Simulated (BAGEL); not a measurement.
# PBE0/6-31G(d) (density fitting with cc-pvqz-jkfit, spherical functions) run of C5H11Cl (1-chloropentane)

Aim: the energy change on altering one bond length of C5H11Cl (1-chloropentane) at PBE0/6-31G* (density fitting with cc-pvqz-jkfit, spherical functions), from 2 runs. 

The results are computed with BAGEL 1.2.2.

3 further runs of the same task are left out: 1 that didn't finish, 2 set aside as unsound or not needed. Runs told in other sessions of the task aren't counted.

### Step 1. Starting point

C5H11Cl: 17 atoms, total charge 0, spin state singlet. SMILES: `CCCCCCl`. The coordinates come from a PBE0-D4/def2-TZVP relaxation. This is one conformer, not always the lowest.

Bond lengths: C1–C2 1.519 Å, C2–C3 1.520 Å, C3–C4 1.518 Å, C4–C5 1.510 Å, C5–Cl6 1.790 Å, C1–H7 1.093 Å, C1–H8 1.092 Å, C1–H9 1.094 Å, C2–H10 1.096 Å, C2–H11 1.096 Å, C3–H12 1.095 Å, C3–H13 1.098 Å, C4–H14 1.098 Å, C4–H15 1.095 Å, C5–H16 1.089 Å, C5–H17 1.091 Å. Some angles: C1–C2–C3 112.9°, C2–C3–C4 112.9°, C3–C4–C5 114.4°, C4–C5–Cl6 112.3°, C1–C2–H10 109.6°, C1–C2–H11 109.6°, C3–C2–H10 109.4°, C3–C2–H11 109.1°, C2–C1–H7 111.1°, C2–C1–H8 111.6°.

### Step 2. A single-point energy at PBE0/6-31G(d) (density fitting with cc-pvqz-jkfit, spherical functions)

File job.json:

```json
{ "bagel" : [

{
  "title" : "molecule",
  "basis" : "6-31gs.json",
  "df_basis" : "cc-pvqz-jkfit",
  "angstrom" : "true",
  "geometry" : [
    { "atom" : "C", "xyz" : [      -1.556530,      -1.644370,      -1.193570 ] },
    { "atom" : "C", "xyz" : [      -0.881470,      -1.080950,       0.044480 ] },
    { "atom" : "C", "xyz" : [       0.058360,       0.071380,      -0.268460 ] },
    { "atom" : "C", "xyz" : [       0.737120,       0.633540,       0.967650 ] },
    { "atom" : "C", "xyz" : [       1.689260,       1.773120,       0.691710 ] },
    { "atom" : "Cl", "xyz" : [       0.846670,       3.225420,       0.071100 ] },
    { "atom" : "H", "xyz" : [      -2.144740,      -0.876760,      -1.703930 ] },
    { "atom" : "H", "xyz" : [      -2.229080,      -2.468350,      -0.944960 ] },
    { "atom" : "H", "xyz" : [      -0.818740,      -2.021290,      -1.907490 ] },
    { "atom" : "H", "xyz" : [      -0.325310,      -1.876010,       0.555160 ] },
    { "atom" : "H", "xyz" : [      -1.642560,      -0.739840,       0.755760 ] },
    { "atom" : "H", "xyz" : [      -0.496950,       0.870010,      -0.770960 ] },
    { "atom" : "H", "xyz" : [       0.822890,      -0.264600,      -0.980590 ] },
    { "atom" : "H", "xyz" : [       1.318870,      -0.157510,       1.458510 ] },
    { "atom" : "H", "xyz" : [      -0.014320,       0.961710,       1.693300 ] },
    { "atom" : "H", "xyz" : [       2.207630,       2.090060,       1.595690 ] },
    { "atom" : "H", "xyz" : [       2.428940,       1.504460,      -0.063410 ] }
  ]
},

{
  "title" : "ks",
  "xc_func" : "pbe0"
},

{
  "title" : "print",
  "file" : "orbitals.molden",
  "orbitals" : "true"
}

]}
```

The basis set 6-31G* is read from a file made from the Basis Set Exchange's data (not shown).

Launch:

```bash
$ BAGEL_NUM_THREADS=1 BAGEL job.json > job.out
```

Standard output:

```text
* using 1 threads per process

  ===============================================================
  ===============================================================

  *** Geometry ***

  { "atom" : "C", "xyz" : [     -2.941415,     -3.107409,     -2.255520 ] },
  { "atom" : "C", "xyz" : [     -1.665737,     -2.042699,      0.084055 ] },
  { "atom" : "C", "xyz" : [      0.110284,      0.134889,     -0.507316 ] },
  { "atom" : "C", "xyz" : [      1.392955,      1.197217,      1.828593 ] },
  { "atom" : "C", "xyz" : [      3.192239,      3.350711,      1.307142 ] },
  { "atom" : "Cl", "xyz" : [      1.599974,      6.095160,      0.134360 ] },
  { "atom" : "H", "xyz" : [     -4.052971,     -1.656836,     -3.219961 ] },
  { "atom" : "H", "xyz" : [     -4.212351,     -4.664505,     -1.785716 ] },
  { "atom" : "H", "xyz" : [     -1.547194,     -3.819685,     -3.604634 ] },
  { "atom" : "H", "xyz" : [     -0.614747,     -3.545145,      1.049100 ] },
  { "atom" : "H", "xyz" : [     -3.103989,     -1.398095,      1.428179 ] },
  { "atom" : "H", "xyz" : [     -0.939099,      1.644081,     -1.456903 ] },
  { "atom" : "H", "xyz" : [      1.555037,     -0.500022,     -1.853047 ] },
  { "atom" : "H", "xyz" : [      2.492303,     -0.297651,      2.756184 ] },
  { "atom" : "H", "xyz" : [     -0.027061,      1.817369,      3.199873 ] },
  { "atom" : "H", "xyz" : [      4.171816,      3.949641,      3.015417 ] },
  { "atom" : "H", "xyz" : [      4.590031,      2.843017,     -0.119828 ] },

  Number of auxiliary basis functions:     1239

  Since a DF basis is specified, we compute 2- and 3-index integrals:
    o Being stored without compression. Storage requirement is 0.120 GB

  Number of basis functions:      110
  Number of electrons      :       58

    * METHOD: MOLECULE                             2.33

  *** Kohn-Sham DFT ***

    * Removing 36300 points whose weight is below 1.00e-10
    * Grid points: 217102

  === Nuclear Repulsion ===
   291.7394260618

       - DIIS with orbital gradients will be used.

  === KS iteration (pbe0 / 6-31gs.json) ===
      0       -560.95488547          0.12886015           1.23
      1       -256.86209694          0.16452937           1.29
      2       -408.06336075          0.20197002           1.32
      3       -576.31830826          0.14515318           1.32
      4       -626.40107460          0.12467137           1.25
      5       -651.98766364          0.05998055           1.26
      6       -649.57951909          0.04559168           1.27
      7       -656.76479626          0.01429097           1.28
      8       -656.77479827          0.01301087           1.34
      9       -656.94237065          0.00223424           1.60
     10       -656.94555486          0.00108974           1.53
     11       -656.94671986          0.00018981           1.30
     12       -656.94676376          0.00011569           1.28
     13       -656.94679315          0.00002293           1.30
     14       -656.94679373          0.00000761           1.28
     15       -656.94679379          0.00000256           1.23
     16       -656.94679380          0.00000075           1.28
     17       -656.94679380          0.00000019           1.30
     18       -656.94679380          0.00000006           1.30
     19       -656.94679380          0.00000001           1.33
     20       -656.94679380          0.00000000           1.27
    * SCF iteration converged.

    * Permanent dipole moment:
           (   -0.273366,     0.760376,    -0.275633) a.u.

    * METHOD: KS                                  29.52

    * METHOD: PRINT                                0.02

  ===============================================================
```

Wall time 32 s (1 thread of Arm Neoverse V2, shared host); peak memory 1.1 GiB.

### Step 3. The distorted shape

File dft.json:

```json
{ "bagel" : [

{
  "title" : "molecule",
  "basis" : "6-31gs.json",
  "df_basis" : "cc-pvqz-jkfit",
  "angstrom" : true,
  "geometry" : [
    { "atom" : "C", "xyz" : [      -1.442343,      -1.695547,      -1.300284 ] },
    { "atom" : "C", "xyz" : [      -0.767283,      -1.132127,      -0.062234 ] },
    { "atom" : "C", "xyz" : [       0.172547,       0.020203,      -0.375174 ] },
    { "atom" : "C", "xyz" : [       0.851307,       0.582363,       0.860936 ] },
    { "atom" : "C", "xyz" : [       1.803447,       1.721943,       0.584996 ] },
    { "atom" : "Cl", "xyz" : [       0.960857,       3.174243,      -0.035614 ] },
    { "atom" : "H", "xyz" : [      -2.030553,      -0.927937,      -1.810644 ] },
    { "atom" : "H", "xyz" : [      -2.114893,      -2.519527,      -1.051674 ] },
    { "atom" : "H", "xyz" : [      -0.704553,      -2.072467,      -2.014204 ] },
    { "atom" : "H", "xyz" : [      -0.211123,      -1.927187,       0.448446 ] },
    { "atom" : "H", "xyz" : [      -1.642560,      -0.739840,       0.755760 ] },
    { "atom" : "H", "xyz" : [      -0.382763,       0.818833,      -0.877674 ] },
    { "atom" : "H", "xyz" : [       0.937077,      -0.315777,      -1.087304 ] },
    { "atom" : "H", "xyz" : [       1.433057,      -0.208687,       1.351796 ] },
    { "atom" : "H", "xyz" : [       0.099867,       0.910533,       1.586586 ] },
    { "atom" : "H", "xyz" : [       2.321817,       2.038883,       1.488976 ] },
    { "atom" : "H", "xyz" : [       2.543127,       1.453283,      -0.170124 ] }
  ]
},

{ "title" : "ks", "xc_func" : "pbe0" },

{ "title" : "print", "file" : "orbitals.molden", "orbitals" : true }

]}
```

The basis set 6-31G* is read from a file made from the Basis Set Exchange's data (not shown).

Launch:

```bash
$ BAGEL_NUM_THREADS=1 BAGEL dft.json > dft.out
```

Standard output:

```text
* using 1 threads per process

  ===============================================================
  ===============================================================

  *** Geometry ***

  { "atom" : "C", "xyz" : [     -2.725633,     -3.204119,     -2.457181 ] },
  { "atom" : "C", "xyz" : [     -1.449955,     -2.139410,     -0.117605 ] },
  { "atom" : "C", "xyz" : [      0.326067,      0.038178,     -0.708976 ] },
  { "atom" : "C", "xyz" : [      1.608737,      1.100507,      1.626933 ] },
  { "atom" : "C", "xyz" : [      3.408021,      3.254001,      1.105482 ] },
  { "atom" : "Cl", "xyz" : [      1.815757,      5.998450,     -0.067301 ] },
  { "atom" : "H", "xyz" : [     -3.837189,     -1.753547,     -3.421621 ] },
  { "atom" : "H", "xyz" : [     -3.996569,     -4.761216,     -1.987376 ] },
  { "atom" : "H", "xyz" : [     -1.331412,     -3.916395,     -3.806294 ] },
  { "atom" : "H", "xyz" : [     -0.398965,     -3.641856,      0.847440 ] },
  { "atom" : "H", "xyz" : [     -3.103989,     -1.398095,      1.428179 ] },
  { "atom" : "H", "xyz" : [     -0.723317,      1.547370,     -1.658563 ] },
  { "atom" : "H", "xyz" : [      1.770819,     -0.596732,     -2.054707 ] },
  { "atom" : "H", "xyz" : [      2.708085,     -0.394361,      2.554524 ] },
  { "atom" : "H", "xyz" : [      0.188721,      1.720658,      2.998213 ] },
  { "atom" : "H", "xyz" : [      4.387598,      3.852930,      2.813757 ] },
  { "atom" : "H", "xyz" : [      4.805814,      2.746307,     -0.321488 ] },

  Number of auxiliary basis functions:     1239

  Since a DF basis is specified, we compute 2- and 3-index integrals:
    o Being stored without compression. Storage requirement is 0.120 GB

  Number of basis functions:      110
  Number of electrons      :       58

    * METHOD: MOLECULE                             2.27

  *** Kohn-Sham DFT ***

    * Removing 36063 points whose weight is below 1.00e-10
    * Grid points: 217339

  === Nuclear Repulsion ===
   291.0785051795

       - DIIS with orbital gradients will be used.

  === KS iteration (pbe0 / 6-31gs.json) ===
      0       -561.12039683          0.12798864           1.27
      1       -257.21664728          0.16433085           1.28
      2       -408.76761419          0.20162999           1.21
      3       -576.67369582          0.14499205           1.27
      4       -626.33607064          0.12561737           1.23
      5       -651.45205254          0.06438226           1.24
      6       -656.71738079          0.01588561           1.28
      7       -656.82334522          0.00756186           1.28
      8       -656.93032813          0.00221337           1.29
      9       -656.93350781          0.00141224           1.26
     10       -656.93518809          0.00027663           1.30
     11       -656.93526433          0.00007867           1.30
     12       -656.93527022          0.00001646           1.24
     13       -656.93527045          0.00000391           1.31
     14       -656.93527046          0.00000151           1.29
     15       -656.93527046          0.00000074           1.25
     16       -656.93527046          0.00000013           1.29
     17       -656.93527046          0.00000007           1.31
     18       -656.93527046          0.00000001           1.27
     19       -656.93527046          0.00000000           1.21
    * SCF iteration converged.

    * Permanent dipole moment:
           (   -0.315836,     0.774245,    -0.224909) a.u.

    * METHOD: KS                                  27.31

    * METHOD: PRINT                                0.02

  ===============================================================
```

Run time: 30 s. Hardware: 1 thread of Arm Neoverse V2, shared host; peak memory 1.1 GiB.

### Step 4. Summary of results

At PBE0/6-31G* (density fitting with cc-pvqz-jkfit, spherical functions):

```
                                                          quantity          value
                                         first shape: total energy  -656.94679 Eh
                                        first shape: dipole moment         2.17 D
                                          first shape: HOMO energy       -8.14 eV
                                          first shape: LUMO energy        1.34 eV
                                        first shape: HOMO–LUMO gap        9.47 eV
                                     distorted shape: total energy  -656.93527 Eh
                                    distorted shape: dipole moment         2.20 D
                                      distorted shape: HOMO energy       -8.14 eV
                                      distorted shape: LUMO energy        1.33 eV
                                    distorted shape: HOMO–LUMO gap        9.47 eV
energy change with the C2–H11 bond stretched from 1.096 to 1.261 Å       0.314 eV
```

What this shows: With the C2–H11 bond stretched from 1.096 to 1.261 Å the energy rises by 0.31 eV (30.3 kJ/mol). The first shape isn't relaxed at this level, so the change isn't measured from a minimum.
